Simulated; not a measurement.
Results of PBE (PAW) for bcc Ta.

Settings: plane-wave cutoff 500 eV, 12×20×1 k mesh (along the axes of the cell as run), Fermi–Dirac smearing 0.1 eV, scalar-relativistic PAW data made under PBE.

Problem. Predict the surface energy of the (211) face and work function of the (211) face.

Solution. 
* **surface energy of the (211) face**: 2.69 J/m²
* **work function of the (211) face**: 3.97 eV

The slab of 12 atoms is relaxed and unreconstructed.

Spin–orbit coupling is not included.

The computed numbers hold no vibrational or temperature effects.

Computing time: about 23 core-minutes (a rough figure).

The program is an electronic-structure code.
